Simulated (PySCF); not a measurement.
Isomers of C4H6NP.

All values: PBE0/pcSseg-1 (PySCF) at GFN2-xTB geometries, gas phase, one conformer each.

Problem. Rank by dipole moment, highest first.
A. `Cc1[nH]ccp1`
B. `Cc1cpc[nH]1`
C. `p1ccn(C)c1`
D. `[CH:1]#[C:2][P:3]([NH2:4])[CH:5]=[CH2:6]` with C2–P3–N4–H -35° and 95°, C2–P3–C5–C6 128°

Solution. C (4.00 D), B (3.83 D), A (3.56 D), D (1.62 D).

Problem. Rank by HOMO energy, highest first.
A. `Cc1cpc[nH]1`
B. `Cc1[nH]ccp1`
C. `[CH:1]#[C:2][P:3]([NH2:4])[CH:5]=[CH2:6]` with C2–P3–N4–H -35° and 95°, C2–P3–C5–C6 128°

Solution. B (-6.05 eV), A (-6.17 eV), C (-6.88 eV).

All values together:

```
     SMILES  μ (D)  HOMO (eV)  LUMO (eV)  lowest IAO charge (e)  highest IAO charge (e)  lowest Hirshfeld charge (e)  highest Hirshfeld charge (e)
   Cn1ccpc1   4.00      -6.25      -0.02             -0.421 (C)              +0.252 (P)                   -0.150 (C)                    +0.062 (H)
Cc1[nH]ccp1   3.56      -6.05       0.00             -0.428 (C)              +0.282 (H)                   -0.151 (C)                    +0.152 (H)
 C#CP(N)C=C   1.62      -6.88      -0.22             -0.756 (N)              +0.726 (P)                   -0.252 (N)                    +0.222 (P)
Cc1cpc[nH]1   3.83      -6.17      -0.04             -0.440 (C)              +0.284 (H)                   -0.158 (C)                    +0.154 (H)
```

Conformers: `[CH:1]#[C:2][P:3]([NH2:4])[CH:5]=[CH2:6]` with C2–P3–N4–H -35° and 95°, C2–P3–C5–C6 128°.

Timing: 4 timed runs behind this (PBE0/pcSseg-1 NMR shielding; inputs of 12 atoms) took 10 to 35 s of wall time each, on one thread of Arm Neoverse V1 or Intel Xeon 6975P-C (where recorded). Some hosts were shared with other jobs, which can slow a run.
